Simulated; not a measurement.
Someone proposes this structure and relaxes it. Si2, multiplicity 3.

```xyz
2

Si     1.0034    -0.0098     0.0111
Si    -1.0034     0.0098    -0.0111
```
Charge 0, spin multiplicity 3.

**Question.** What does the optimisation end at, by PBE0/def2-TZVP, unrestricted as run?

**Answer.** After 5 energy evaluations the energy has fallen by 7.95 kcal/mol and the intended bonds are there. The end point (D∞h): minimum.

Final geometry:
```xyz
2

Si     1.1272    -0.0110     0.0125
Si    -1.1272     0.0110    -0.0125
```

No other multiplicity that converged ends lower. At the end point <S²> = 2.01. Bonds are judged by distance (1.2 times the sum of covalent radii, 1.32 for bridging hydrogen, 1.5 where pieces are held stiffly; atoms across a flat four-ring of two O, N, S or halogen bridges, and doubly bridged s-block atoms, are not joined).
